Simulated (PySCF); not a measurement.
Gas-phase reaction: 4 BOCl + 5 H₂ = B(OH)₃ + 3 BH₂Cl + HOCl

Method: PySCF energies (xtb for GFN2) plus ideal-gas RRHO corrections (1 bar). † marks an energy on the PBE0/def2-TZVP geometry and frequencies; other levels use their own. MP2 and CCSD(T) freeze the core. All species are closed-shell singlets. B3LYP is the form with VWN-RPA correlation. BH₂Cl: computed as isolated molecules; such fragments, hydroxides, amides, oligomers or adducts are transient or little studied in the gas. MP2 isn't extrapolated to the basis-set limit. CCSD(T) isn't extrapolated to the basis-set limit.

```tsv
level	ΔH°(298 K), kJ
B3LYP/def2-TZVP†	182
CCSD(T)/def2-TZVPP†	148
GFN2-xTB	…
HF/def2-TZVP†	64
M06-2X/def2-TZVP†	…
MP2/def2-SVP†	…
MP2/def2-TZVPP†	…
PBE0/def2-SVP†	116
ωB97X-V/def2-TZVP†	111
```

Question: Some entries are withheld; supply them.

Answer: 
- GFN2-xTB, ΔH°(298 K), kJ: 98
- M06-2X/def2-TZVP†, ΔH°(298 K), kJ: 123
- MP2/def2-SVP†, ΔH°(298 K), kJ: 282
- MP2/def2-TZVPP†, ΔH°(298 K), kJ: 202
